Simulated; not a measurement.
System: solid ammonia. Method: r²SCAN-D4 (plane waves, PAW).

Numerical settings: plane-wave cutoff 560 eV, 8×8×8 k mesh, Fermi–Dirac smearing 0.01 eV, scalar-relativistic PAW data made under PBE.

Properties against volume:

Shape and atoms are relaxed at each volume.

```csv
V (Å³/atom),P (GPa),direct gap at Γ (eV)
7.202,0.41,5.188
7.352,0.18,5.133
7.502,0.00,5.079
7.652,-0.17,5.030
7.802,-0.33,4.983
```

A straight line through the gaps at Γ against ln V gives a volume deformation potential dE_g(Γ)/d ln V of -2.6 eV: the gap at Γ widens under compression.

Note: the bulk modulus comes from volumes at which shape and atoms were relaxed.

The program is an electronic-structure code.
